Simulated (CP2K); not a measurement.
# Pade/SZV-MOLOPT-SR-GTH (core potential) run of C2H3FO (acetyl fluoride)

Aim: the energy change on altering one bond length of C2H3FO (acetyl fluoride) at Pade/SZV-MOLOPT-SR-GTH (core potential), from 2 runs. 

The results are computed with CP2K 2026.2.

## (1) The system as given

C2H3FO has 7 atoms, charge 0, and is taken as a singlet. As SMILES, `CC(=O)F`. The shape is that of a PBE0-D4/def2-TZVP optimisation.

Bond lengths: C1–C2 1.488 Å, C2–O3 1.179 Å, C2–F4 1.351 Å, C1–H5 1.087 Å, C1–H6 1.092 Å, C1–H7 1.092 Å. Angles: C1–C2–O3 129.2°, C1–C2–F4 110.5°, O3–C2–F4 120.2°, C2–C1–H5 109.9°, C2–C1–H6 109.4°, C2–C1–H7 109.4°, H5–C1–H6 110.4°, H5–C1–H7 110.4°, H6–C1–H7 107.3°.

## (2) A single-point energy at Pade/SZV-MOLOPT-SR-GTH (core potential)

File molecule.xyz:

```xyz
7

C      0.485310     0.015050     0.443640
C     -0.694890    -0.034350    -0.460580
O     -1.835410    -0.165690    -0.191770
F     -0.310690     0.097630    -1.749400
H      0.165320    -0.091900     1.476660
H      1.180650    -0.783140     0.176830
H      1.009710     0.962410     0.304610
```

File qs.inp:

```
&GLOBAL
 PROJECT_NAME qs
 RUN_TYPE ENERGY
 PRINT_LEVEL MEDIUM
&END GLOBAL
&FORCE_EVAL
 METHOD QS
 &DFT
  BASIS_SET_FILE_NAME BASIS_MOLOPT
  POTENTIAL_FILE_NAME GTH_POTENTIALS
  CHARGE 0
  MULTIPLICITY 1
  &QS
   METHOD GPW
   EPS_DEFAULT 1.0E-10
  &END QS
  &MGRID
   CUTOFF 400
   REL_CUTOFF 50
   NGRIDS 4
  &END MGRID
  &POISSON
   PERIODIC NONE
   POISSON_SOLVER MULTIPOLE
  &END POISSON
  # SCF settings
  &SCF
   SCF_GUESS ATOMIC
   EPS_SCF 1.0E-06
   MAX_SCF 40
   &OT ON
    MINIMIZER DIIS
    PRECONDITIONER FULL_ALL
   &END OT
   &OUTER_SCF
    EPS_SCF 1.0E-06
    MAX_SCF 8
   &END OUTER_SCF
  &END SCF
  &XC
   &XC_FUNCTIONAL PADE
   &END XC_FUNCTIONAL
  &END XC
  # extra output
  &PRINT
   &MOMENTS
    PERIODIC F
    REFERENCE COM
    MAX_MOMENT 1
   &END MOMENTS
   &MO_CUBES
    NLUMO 1
    NHOMO -1
    WRITE_CUBE F
   &END MO_CUBES
   &HIRSHFELD OFF
   &END HIRSHFELD
  &END PRINT
 &END DFT
 &SUBSYS
  &CELL
   ABC [angstrom] 10 8.7 10.2
   PERIODIC NONE
  &END CELL
  &TOPOLOGY
   COORD_FILE_NAME molecule.xyz
   COORD_FILE_FORMAT XYZ
   &CENTER_COORDINATES
   &END CENTER_COORDINATES
  &END TOPOLOGY
  &KIND C
   BASIS_SET SZV-MOLOPT-SR-GTH-q4
   POTENTIAL GTH-PADE-q4
  &END KIND
  &KIND O
   BASIS_SET SZV-MOLOPT-SR-GTH-q6
   POTENTIAL GTH-PADE-q6
  &END KIND
  &KIND F
   BASIS_SET SZV-MOLOPT-SR-GTH-q7
   POTENTIAL GTH-PADE-q7
  &END KIND
  &KIND H
   BASIS_SET SZV-MOLOPT-SR-GTH-q1
   POTENTIAL GTH-PADE-q1
  &END KIND
 &END SUBSYS
&END FORCE_EVAL
```

Started as:

```
$ OMP_NUM_THREADS=1 cp2k.psmp qs.inp > qs.out
```

Output:

```text
CP2K| version string:                                       CP2K version 2026.2
[...]
 GLOBAL| Method name                                                        CP2K
[...]
 GLOBAL| Run type                                                         ENERGY
[...]
 DFT| Spin restricted Kohn-Sham (RKS) calculation                            RKS
 DFT| Multiplicity                                                             1
[...]
 DFT| Charge                                                                   0
[...]
 FUNCTIONAL| PADE:
 QS| Method:                                                                 GPW
[...]
 QS| Density cutoff [a.u.]:                                                200.0
[...]
 QS| Relative density cutoff [a.u.]:                                        25.0
[...]
                             - Atoms:                                          7
[...]
                             - Spherical basis functions:                     19
[...]
 Number of electrons:                                                         24
[...]
     1 OT DIIS     0.15E+00    0.2     0.40679245       -51.3945035657 -5.14E+01
[...]
     9 OT DIIS     0.15E+00    0.3     0.00000032       -53.1667977126 -5.20E-11
  *** SCF run converged in     9 steps ***
[...]
  Overlap energy of the core charge distribution:               0.00000388001202
  Self energy of the core charge distribution:               -134.37575772857184
  Core Hamiltonian energy:                                     39.52183995020327
  Hartree energy:                                              54.12118942790715
  Exchange-correlation energy:                                -12.43407324212784
  Total energy:                                               -53.16679771257722
[...]
                     Mulliken Population Analysis
 #  Atom  Element  Kind  Atomic population                           Net charge
       1     C        1          4.368137                             -0.368137
       2     C        1          3.481918                              0.518082
       3     O        2          6.386941                             -0.386941
       4     F        3          7.265220                             -0.265220
       5     H        4          0.835712                              0.164288
       6     H        4          0.831018                              0.168982
       7     H        4          0.831055                              0.168945
 # Total charge                             24.000000                 -0.000000
[...]
  Dipole moment [Debye]
    X=  0.2944131E+01 Y=  0.1769704E+00 Z=  0.1527192E+01  Total=      3.3213765
[...]
 HOMO - LUMO gap [eV] :    5.450761
 ENERGY| Total FORCE_EVAL ( QS ) energy [hartree]            -53.166797712577221
[...]
```

It took 16 s on 1 thread of Arm Neoverse V2, shared host; peak memory 0.66 GiB.

## (3) The distorted shape at the same level

File run.inp:

```
&GLOBAL
  PROJECT run
  RUN_TYPE ENERGY
  PRINT_LEVEL MEDIUM
&END GLOBAL

&FORCE_EVAL
  METHOD QS
  &DFT
    BASIS_SET_FILE_NAME BASIS_MOLOPT
    POTENTIAL_FILE_NAME GTH_POTENTIALS
    &QS
      METHOD GPW
      EPS_DEFAULT 1.0E-10
    &END QS
    # real-space grids
    &MGRID
      CUTOFF 400
      REL_CUTOFF 50
      NGRIDS 4
    &END MGRID
    &POISSON
      PERIODIC NONE
      POISSON_SOLVER MULTIPOLE
    &END POISSON
    # SCF settings
    &SCF
      SCF_GUESS ATOMIC
      EPS_SCF 1.0E-06
      MAX_SCF 80
      ADDED_MOS 3
      &DIAGONALIZATION
        ALGORITHM STANDARD
      &END DIAGONALIZATION
      &MIXING
        METHOD DIRECT_P_MIXING
        ALPHA 0.4
      &END MIXING
    &END SCF
    # exchange and correlation
    &XC
      &XC_FUNCTIONAL PADE
      &END XC_FUNCTIONAL
    &END XC
    &PRINT
      &MOMENTS
        PERIODIC F
        REFERENCE COM
        MAX_MOMENT 1
      &END MOMENTS
      &MO ON
        ENERGIES T
        OCCUPATION_NUMBERS T
        NDIGITS 6
        &EACH
          QS_SCF 0
        &END EACH
        ADD_LAST NUMERIC
      &END MO
      &HIRSHFELD OFF
      &END HIRSHFELD
    &END PRINT
  &END DFT
  &SUBSYS
    # vacuum box
    &CELL
      ABC 10.2 9 10.2
      PERIODIC NONE
    &END CELL
    &COORD
      C      0.276708     0.254507     0.523683
      C     -0.903492     0.205107    -0.380537
      O     -2.044012     0.073767    -0.111727
      F     -0.519292     0.337087    -1.669357
      H     -0.043282     0.147557     1.556703
      H      1.180650    -0.783140     0.176830
      H      0.801108     1.201867     0.384653
    &END COORD
    &TOPOLOGY
      &CENTER_COORDINATES
      &END CENTER_COORDINATES
    &END TOPOLOGY
    &KIND C
      BASIS_SET SZV-MOLOPT-SR-GTH-q4
      POTENTIAL GTH-PADE-q4
    &END KIND
    &KIND O
      BASIS_SET SZV-MOLOPT-SR-GTH-q6
      POTENTIAL GTH-PADE-q6
    &END KIND
    &KIND F
      BASIS_SET SZV-MOLOPT-SR-GTH-q7
      POTENTIAL GTH-PADE-q7
    &END KIND
    &KIND H
      BASIS_SET SZV-MOLOPT-SR-GTH-q1
      POTENTIAL GTH-PADE-q1
    &END KIND
  &END SUBSYS
&END FORCE_EVAL
```

Started as:

```
$ OMP_NUM_THREADS=1 cp2k.psmp -i run.inp > run.out 2>&1
```

Output:

```text
CP2K| version string:                                       CP2K version 2026.2
[...]
 GLOBAL| Method name                                                        CP2K
[...]
 GLOBAL| Run type                                                         ENERGY
[...]
 DFT| Spin restricted Kohn-Sham (RKS) calculation                            RKS
 DFT| Multiplicity                                                             1
[...]
 DFT| Charge                                                                   0
[...]
 FUNCTIONAL| PADE:
 QS| Method:                                                                 GPW
[...]
 QS| Density cutoff [a.u.]:                                                200.0
[...]
 QS| Relative density cutoff [a.u.]:                                        25.0
[...]
                             - Atoms:                                          7
[...]
                             - Spherical basis functions:                     19
[...]
 Number of electrons:                                                         24
[...]
     1 P_Mix/Diag. 0.40E+00    0.3     1.55002960       -52.5132345635 -5.25E+01
[...]
    14 DIIS/Diag.  0.55E-06    0.3     0.00000044       -53.1196244425 -3.45E-12
  *** SCF run converged in    14 steps ***
[...]
  Overlap energy of the core charge distribution:               0.00000332002528
  Self energy of the core charge distribution:               -134.37575772857184
  Core Hamiltonian energy:                                     39.44628784126131
  Hartree energy:                                              54.18843734167251
  Exchange-correlation energy:                                -12.37859521688276
  Total energy:                                               -53.11962444249550
[...]
                     Mulliken Population Analysis
 #  Atom  Element  Kind  Atomic population                           Net charge
       1     C        1          4.319941                             -0.319941
       2     C        1          3.495966                              0.504034
       3     O        2          6.391915                             -0.391915
       4     F        3          7.268474                             -0.268474
       5     H        4          0.844681                              0.155319
       6     H        4          0.837874                              0.162126
       7     H        4          0.841148                              0.158852
 # Total charge                             24.000000                  0.000000
[...]
  Dipole moment [Debye]
    X=  0.3192669E+01 Y=  0.3073684E-02 Z=  0.1547830E+01  Total=      3.5480868
 ENERGY| Total FORCE_EVAL ( QS ) energy [hartree]            -53.119624442495500
[...]
```

It took 5.7 s on 1 thread of Arm Neoverse V2, shared host; peak memory 0.71 GiB.

## (4) Summary of results

Level: Pade/SZV-MOLOPT-SR-GTH (core potential).

| quantity | value |
| --- | --- |
| first shape: total energy | -53.16680 Eh |
| first shape: dipole moment | 3.32 D |
| first shape: HOMO energy | -7.59 eV |
| first shape: LUMO energy | -2.14 eV |
| first shape: HOMO–LUMO gap | 5.45 eV |
| distorted shape: total energy | -53.11962 Eh |
| distorted shape: dipole moment | 3.55 D |
| distorted shape: HOMO energy | -7.42 eV |
| distorted shape: LUMO energy | -2.06 eV |
| distorted shape: HOMO–LUMO gap | 5.35 eV |
| energy change with the C1–H6 bond stretched from 1.092 to 1.419 Å | 1.284 eV |

What this shows: With the C1–H6 bond stretched from 1.092 to 1.419 Å the energy rises by 1.28 eV (124 kJ/mol). The first shape isn't relaxed at this level, so the change isn't measured from a minimum. The minimal basis adds a large error of its own.
